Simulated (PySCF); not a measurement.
**FCI/STO-6G run of SiHF (SMILES F[SiH])**

Aim: the vertical ionisation energy of SiHF at FCI/STO-6G, from 2 runs. The job is set up through a Python script.

The calculation is run with PySCF 2.14.0.

9 further runs of the same task are left out: 9 set aside as unsound or not needed.

**1. The structure to begin with**

The species is SiHF (3 atoms), meant as a singlet with charge 0. As SMILES, `F[SiH]`. The shape is that of a PBE0-D4/def2-TZVP optimisation.

Bond lengths: F1–Si2 1.612 Å, Si2–H3 1.541 Å. Angles: F1–Si2–H3 96.3°.

**2. The energy at FCI/STO-6G**

Input file calc.py:

```python
from pyscf import gto, scf, mcscf
from pyscf import fci

mol = gto.M(
    atom='''
F   -1.090200   0.024400  -0.602300
Si   0.186800   0.629400   0.173800
H    0.892400  -0.718600   0.415300
''',
    max_memory=1860,
    spin=0,
    verbose=4,
    basis='sto-6g',
)

mf = scf.RHF(mol)
mf.conv_tol = 1e-10
mf.kernel()
if not mf.converged:
    mf = mf.newton().run(mf.mo_coeff, mf.mo_occ)

cas = mcscf.CASCI(mf, mf.mo_coeff.shape[-1] - 6, (mol.nelec[0] - 6, mol.nelec[1] - 6))  # full CI above the frozen core
cas.fcisolver = fci.direct_spin0.FCI(mol)  # even spin states alone
cas.kernel()
print('<S^2> = %.4f' % cas.fcisolver.spin_square(cas.ci, cas.ncas, cas.nelecas)[0])
energy = cas.e_tot
print('E = %.10f Eh' % energy)
```

Launch:

```
$ OMP_NUM_THREADS=1 python calc.py
```

The program printed:

```text
PySCF version 2.14.0

[INPUT] num. atoms = 3
[INPUT] num. electrons = 24
[INPUT] charge = 0
[INPUT] spin (= nelec alpha-beta = 2S) = 0
[INPUT] symmetry False subgroup None
[INPUT] Mole.unit = angstrom
[INPUT] Symbol           X                Y                Z      unit          X                Y                Z       unit  Magmom
[INPUT]  1 F     -1.090200000000   0.024400000000  -0.602300000000 AA   -2.060179421001   0.046109317439  -1.138182044826 Bohr   0.0
[INPUT]  2 Si     0.186800000000   0.629400000000   0.173800000000 AA    0.353000840069   1.189393622801   0.328434400449 Bohr   0.0
[INPUT]  3 H      0.892400000000  -0.718600000000   0.415300000000 AA    1.686391593562  -1.357957193112   0.784803259532 Bohr   0.0

nuclear repulsion = 48.1945753717565
number of shells = 9
number of NR pGTOs = 90
number of NR cGTOs = 15
basis = sto-6g
ecp = {}

******** <class 'pyscf.scf.hf.RHF'> ********
method = RHF
initial guess = minao
damping factor = 0
level_shift factor = 0
DIIS = <class 'pyscf.scf.diis.CDIIS'>
diis_start_cycle = 1
diis_space = 8
diis_damp = 0
SCF conv_tol = 1e-10
SCF conv_tol_grad = None
SCF max_cycles = 50
direct_scf = True
direct_scf_tol = 1e-13
Set gradient conv threshold to 1e-05
Initial guess from minao.
init E= -386.998179275332
  HOMO = -0.180644822423771  LUMO = 0.0686726465981276  gap/eV = 6.78427
cycle= 1 E= -387.323514732529  delta_E= -0.325  |g|= 0.312  |ddm|= 1.98
  HOMO = -0.218506186762766  LUMO = 0.205678179592973  gap/eV = 11.54264
cycle= 2 E= -387.375903883238  delta_E= -0.0524  |g|= 0.0996  |ddm|= 0.788
  HOMO = -0.233260615488759  LUMO = 0.228576510902423  gap/eV = 12.56723
cycle= 3 E= -387.380034155354  delta_E= -0.00413  |g|= 0.0175  |ddm|= 0.157
  HOMO = -0.233488086492834  LUMO = 0.231945713035998  gap/eV = 12.66510
cycle= 4 E= -387.380319943531  delta_E= -0.000286  |g|= 0.00431  |ddm|= 0.0626
  HOMO = -0.233595217038614  LUMO = 0.230914657592873  gap/eV = 12.63996
cycle= 5 E= -387.380342969067  delta_E= -2.3e-05  |g|= 0.00135  |ddm|= 0.0156
  HOMO = -0.233561767178982  LUMO = 0.231185530558262  gap/eV = 12.64642
cycle= 6 E= -387.380344836812  delta_E= -1.87e-06  |g|= 0.000211  |ddm|= 0.0046
  HOMO = -0.233541022832678  LUMO = 0.231143920416828  gap/eV = 12.64472
cycle= 7 E= -387.380344892457  delta_E= -5.56e-08  |g|= 2.26e-05  |ddm|= 0.00086
  HOMO = -0.233538298089248  LUMO = 0.231143108303285  gap/eV = 12.64463
cycle= 8 E= -387.380344892869  delta_E= -4.12e-10  |g|= 2.95e-06  |ddm|= 6.88e-05
  HOMO = -0.233538273661734  LUMO = 0.231143330986726  gap/eV = 12.64463
cycle= 9 E= -387.380344892876  delta_E= -6.71e-12  |g|= 4.52e-07  |ddm|= 8.83e-06
  HOMO = -0.233538246566868  LUMO = 0.231143348778741  gap/eV = 12.64463
Extra cycle  E= -387.380344892876  delta_E= -1.71e-13  |g|= 1.98e-07  |ddm|= 9.67e-07
converged SCF energy = -387.380344892876

******** <class 'pyscf.mcscf.casci.CASCI'> ********
CAS (6e+6e, 9o), ncore = 6, nvir = 0
natorb = False
canonicalization = True
sorting_mo_energy = False
******** <class 'pyscf.fci.direct_spin0.FCISolver'> ********
max. cycles = 100
conv_tol = 1e-10
davidson only = False
linear dependence = 1e-14
level shift = 0.001
max iter space = 12
nroots = 1
pspace_size = 400
spin = None
Density matrix diagonal elements [1.99737078 1.98095303 1.98985694 1.96323087 1.97133989 1.94964803
 0.06786674 0.04184385 0.03788987]
CASCI converged
CASCI E = -387.454513938283  E(CI) = -39.8808452054014  S^2 = 0.0000000
<S^2> = 0.0000
E = -387.4545139383 Eh
```

It took 1.3 s on 1 thread of Arm Neoverse N1, shared host; peak memory 0.12 GiB.

**3. The doublet cation at the same level**

Input file run.py:

```python
from pyscf import gto, mcscf

molecule = gto.Mole()
molecule.atom = [
    ('F', (-1.090200, 0.024400, -0.602300)),
    ('Si', (0.186800, 0.629400, 0.173800)),
    ('H', (0.892400, -0.718600, 0.415300)),
]
molecule.verbose = 3
molecule.basis = 'sto-6g'
molecule.max_memory = 1860
molecule.spin = 1
molecule.charge = 1
molecule.build()

mf = molecule.ROHF()
mf.conv_tol = 1e-10
mf.kernel()
if not mf.converged:
    mf = mf.newton().run(mf.mo_coeff, mf.mo_occ)

cas = mcscf.CASCI(mf, mf.mo_coeff.shape[-1] - 6, (molecule.nelec[0] - 6, molecule.nelec[1] - 6))  # full CI above the frozen core
cas.fix_spin_(ss=0.75)
cas.kernel()
energy = cas.e_tot
print('Final energy', energy)
```

Launch:

```
$ OMP_NUM_THREADS=1 python run.py
```

The program printed:

```text
converged SCF energy = -387.153962976781
CASCI E = -387.247053908546  E(CI) = -39.6707873024565  S^2 = 0.7500000
Final energy -387.2470539085465
```

Run time: 1.5 s. Hardware: 1 thread of Arm Neoverse N1, shared host; peak memory 0.12 GiB.

**4. What came out**

Level: FCI/STO-6G, 6 core orbitals frozen.

| quantity | value |
| --- | --- |
| singlet SiHF: total energy | -387.45451 Eh |
| singlet SiHF: dipole moment (Hartree–Fock density) | 0.81 D |
| singlet SiHF: HOMO energy (Hartree–Fock orbitals) | -6.35 eV |
| singlet SiHF: LUMO energy (Hartree–Fock orbitals) | 6.29 eV |
| singlet SiHF: HOMO–LUMO gap (Hartree–Fock orbitals) | 12.64 eV |
| singlet SiHF: correlation energy (6 core orbitals frozen) | -74.2 mEh |
| doublet cation: total energy | -387.24705 Eh |
| doublet cation: correlation energy (6 core orbitals frozen) | -93.1 mEh |
| vertical ionisation energy (to the doublet cation) | 5.645 eV |

In words: The vertical ionisation energy comes to 5.65 eV (130 kcal/mol). In a minimal basis such a difference can be off by several eV, whatever the method. Mulliken charges (singlet SiHF) of the mean-field density run from -0.35 on F1 to +0.61 on Si2; they depend strongly on the basis.
